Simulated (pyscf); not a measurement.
7 gas-phase steps of one pattern: addition across a multiple bond or ene-type step on the singlet surface, H–O or H–S broken and Cr–O + H–O or H–O + Mo–O or H–O + Nb–O or H–O + O–Ta or H–O + O–W or H–S + Mo–O or H–S + S–W formed. Optimised with ωB97X-D3(BJ)/def2-SVP in PySCF. Electronic energies in kcal/mol, between the relaxed ends of the descent from the saddle (adducts or complexes of the species named), with the reactant end as zero; ΔE‡ and ΔE at ωB97X-D3(BJ)/def2-TZVP. Rows were drawn at random from the steps of this pattern with a verified saddle, stable references and a bound adduct at one end at least.

```csv
row,step,ΔE,ΔE‡
1,O=Nb(=O)–Cl + H₂O → O=Nb(OH)(OH)–Cl,-34.2,17.0
2,O=Cr(=O)=O + HO–SiH₃ → O=Cr(=O)(OH)–O–SiH₃,-19.6,24.8
3,O=Ta(F)(F)–F + H₂O → HO–Ta(OH)(F)(F)–F,-5.8,?
4,O=W(=O)(Cl)–Cl + H₂O → O=W(OH)(OH)(Cl)–Cl,+1.2,23.5
5,O=Mo(=O)(F)–F + HO–SiH₃ → O=Mo(OH)(F)(F)–O–SiH₃,+2.5,25.6
6,F–W(F)(F)(F)=S + H₂S -> F–W(F)(F)(F)(SH)–SH,+4.6,29.0
7,F–Mo(F)(F)(F)=S + H₂O → HO–Mo(F)(F)(F)(F)–SH,+13.6,31.5
```

**Question.** From a straight line through the complete rows, estimate the missing barrier and say how far the line can be trusted.

**Answer.** Over the 6 complete rows the means are -5.3 (ΔE) and 25.2 (ΔE‡); least squares gives b = 0.24 and a = 26.5 kcal/mol, with residuals of 2.2 kcal/mol (root mean square; largest 3.3, row 4). For row 3: 26.5 + 0.24 × (-5.8) = 25.1 kcal/mol. The computed barrier is 22.0 kcal/mol, 3.1 under the line. The scatter is smaller than the spread of the barriers (17.0 to 31.5 kcal/mol), so the line catches the trend, but a single barrier can lie some 3 kcal/mol off it, and with 6 rows the slope leans heavily on row 1. Each barrier is that of the saddle found. Elements past Kr carry the def2 core potentials, without spin-orbit coupling.
